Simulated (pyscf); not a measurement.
PH₂• (SMILES [PH2]) + GeH₄ (SMILES [GeH4]) → H₂P–GeH₃ (SMILES [PH2][GeH3]) + H• (SMILES [H]), a substitution at Ge (doublet surface; Ge–H broken, Ge–P formed). Structures and frequencies: ωB97X-D3(BJ)/def2-SVP in PySCF. MP2 and CC: frozen core, UHF for open shells. ΔMP2 is the change of the MP2 total energy from the triple- to the quadruple-zeta basis. Energies in kJ/mol from the separated reactants.

Small-basis levels: PySCF, no dispersion term, spherical d functions. AM1 to PM7: differences of heats of formation from MOPAC. GFN2-xTB: tblite. Open shells are spin-unrestricted. 

```tsv
level	barrier	reaction energy
HF/3-21G	194.5	+108.8
HF/6-31G*+LANL2DZ	194.0	+102.0
BP86/6-31G*+LANL2DZ	105.1	+101.8
B3LYP/3-21G	125.2	+109.4
B3LYP/LANL2DZ	149.7	+137.4
M06-2X/6-31G*+LANL2DZ	119.7	+85.9
B3LYP/6-311+G**+LANL2DZ	138.6	+120.2
PBE/def2-SVP	87.2	+78.0
B3LYP/def2-SVP	122.3	+105.6
GFN2-xTB	42.1	+42.3
AM1	54.6	+78.5
PM7	-125.5	-162.1
CCSD(T)/def2-TZVPP + ΔMP2(QZVPP)	119.6	+90.7
```

Against the last row the barrier runs from -245.1 (PM7) to +74.9 kJ/mol (HF/3-21G). At GFN2-xTB (barely), AM1 and PM7 this geometry lies under one side, so the entry may be no barrier of that level: it is a single point on another level's saddle. CCSD(T)/def2-TZVPP + ΔMP2(QZVPP) has limits of its own. The same reactants have a lower exit, to PH₃ + GeH₃• (barrier +30.8 kJ/mol at ωB97M-D3(BJ), against +116.9 kJ/mol here). This is the saddle that the search found; another between the same sides may lie lower. The angle at the attacked Ge is 70° (front-side attack). The CCSD(T) − MP2 part came from the unnamed code, without density fitting, on the same reference. The frozen core leaves the outer d or s,p core shells of the metals and heavy elements correlated in the MP2 and CC values, and def2-TZVPP describes them poorly, which can shift differences by a few kcal/mol. In the def2 sets elements up to Kr have no core potential.
